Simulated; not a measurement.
**FHMgS: energy of protonation at one site in Python**

The task is the energy of protonation at one site, for FHMgS.

Computed with an electronic-structure code through its Python package. Level of theory: B3LYP/def2-SVP.

### 1 The structure

Bond lengths: F1–Mg2 1.951 Å, Mg2–S3 2.437 Å, S3–H4 1.493 Å. Angles: F1–Mg2–S3 178.6°, Mg2–S3–H4 92.4°.

The script reads fhmgs.xyz:

```xyz
4

F    -1.25180    0.41350    2.36270
Mg   -0.56660    0.24230    0.54390
S     0.32000   -0.01830   -1.71150
H     1.55390   -0.69780   -1.21530
```

### 2 Script

The input, run_pa.py:

```python
"""Adding a proton to FHMgS."""

import warnings

import dft as az
import numpy as np

BASIS_SET = "def2-SVP"
XC = "b3lyp"
CHARGE = 1
FORCE_TOL = 0.01

warnings.simplefilter("ignore", az.DeckWarning)

molecule = az.Crystal.molecule_from_extxyz("fhmgs.xyz")

base = (
    molecule.calculation()
    .basis(gaussian=BASIS_SET)
    .functional(XC)
)
symbols = [site.symbol for site in molecule.cartesian_sites]
start = np.array([site.position_ang for site in molecule.cartesian_sites], dtype=float)
data = base.relax(force_tolerance=0.01).run(threads=1).report
end = np.array(data["positions_ang"])

# start the new hydrogen opposite the existing bonds
away = sum((end[2] - end[j]) / np.linalg.norm(end[2] - end[j]) for j in [1, 3]) + np.array([0.15, 0.1, -0.2])
proton = end[2] + 1.4 * away / np.linalg.norm(away)
acid = az.Crystal.molecule()
for symbol, place in zip(symbols, end):
    acid = acid.atom(symbol, place.tolist())
acid = acid.atom("H", proton.tolist())
protonated = (
    acid.calculation()
    .basis(gaussian=BASIS_SET)
    .functional(XC)
    .charge(CHARGE)
    .relax(force_tolerance=FORCE_TOL, max_steps=80)
)
after = protonated.run(threads=1).report
xyz = np.array(after["positions_ang"])
reach = np.linalg.norm(xyz[:-1] - xyz[-1], axis=1)
print(f"base {data['free_energy_ev']:.5f} eV, protonated {after['free_energy_ev']:.5f} eV")
print(f"the proton ends {reach.min():.3f} A from {symbols[reach.argmin()]}{reach.argmin()}")
print(f"electronic proton affinity {(data['free_energy_ev'] - after['free_energy_ev']):.3f} eV")
```

### 3 The run

Run with:

```sh
> python run_pa.py
```

The log of the run:

```text
base -19009.55185 eV, protonated -19017.69445 eV
the proton ends 1.361 A from S2
electronic proton affinity 8.143 eV
```

Wall time 30 s (1 thread of AMD EPYC 7B13 (Zen 3), shared host); peak memory 0.21 GiB.

### 4 What the script built

Run 2 starts from these 5 atoms:

```xyz
5

F    -1.171    0.395    2.170
Mg   -0.518    0.209    0.548
S     0.310   -0.021   -1.586
H     1.435   -0.642   -1.153
H     0.021    0.392   -2.892
```

### 5 The runs side by side

One row for each of the 2 runs:

| run | system | energy (eV) | SCF cycles in all | CPU time (s) |
| --- | --- | --- | --- | --- |
| 1 | FHMgS | -19009.5518 | 64 | 8.4 |
| 2 | FH2MgS, charge +1 | -19017.6945 | 123 | 21 |

Totals carry meaning only in balanced differences at one level of theory.

### 6 Path of the relaxation of run 1

The steps of the relaxation:

```csv
step,E - E(step 1) (eV),largest force component (eV/Å)
1,0.0000,2.5631
2,-0.4993,1.4350
3,-0.5741,0.4455
4,-0.5806,0.0303
5,-0.5808,0.0182
6,-0.5808,0.0025
```

Step 1 is the start.

Before: Bond lengths: F1–Mg2 1.951 Å, Mg2–S3 2.437 Å, S3–H4 1.493 Å. Angles: F1–Mg2–S3 178.6°, Mg2–S3–H4 92.4°.

After: Bond lengths: F1–Mg2 1.758 Å, Mg2–S3 2.301 Å, S3–H4 1.356 Å. Angles: F1–Mg2–S3 179.2°, Mg2–S3–H4 92.8°.

### 7 How the relaxation of run 2 went

The steps of the relaxation:

```
step  E - E(step 1) (eV)  largest force component (eV/Å)
   1              0.0000                          1.5638
   2             -0.4642                          0.9434
   3             -0.7196                          0.8303
   4             -0.9191                          0.9801
   5             -1.0888                          0.4846
   6             -1.1020                          0.2099
   7             -1.0959                          0.8706
   8             -1.1123                          0.1323
   9             -1.1175                          0.2119
  10             -1.1213                          0.0197
  11             -1.1213                          0.0744
  12             -1.1215                          0.0045
  13             -1.1215                          0.0459
  14             -1.1217                          0.0021
```

Step 1 is the start. Steps 7, 11 were tried and not accepted.

Before: Bond lengths: F1–Mg2 1.758 Å, Mg2–S3 2.301 Å, S3–H4 1.356 Å, S3–H5 1.400 Å. Angles: F1–Mg2–S3 179.2°, Mg2–S3–H4 92.8°, Mg2–S3–H5 139.6°, H4–S3–H5 127.2°.

After: Bond lengths: F1–Mg2 1.732 Å, Mg2–S3 2.537 Å, S3–H4 1.361 Å, S3–H5 1.361 Å. Angles: F1–Mg2–S3 173.5°, Mg2–S3–H4 98.9°, Mg2–S3–H5 98.9°, H4–S3–H5 94.3°.

### 8 Results

| quantity | value |
| --- | --- |
| electronic proton affinity | 8.143 eV |
| runs compared | 2 |
| moves of the relaxation of run 1 | 5 |
| energy gained in run 1 | 0.581 eV |
| last largest force component of run 1 | 0.0025 eV/Å |
| moves of the relaxation of run 2 | 11 |
| energy gained in run 2 | 1.122 eV |
| last largest force component of run 2 | 0.0021 eV/Å |

In words: Run 1: After 5 moves the largest shift is 0.209 Å, of atom 1 (F). Run 2: The relaxation took 11 moves; the largest shift is 0.613 Å, of atom 5 (H). What to keep in mind:
- The proton is put on one chosen atom, which needn't be the most basic site, so the molecule's proton affinity can be higher; the ends are stationary points, not checked by frequencies, and zero-point and thermal terms count only where printed.
- b3lyp holds the VWN-RPA fit, as in Gaussian; the form of ORCA and Turbomole is b3lyp5.
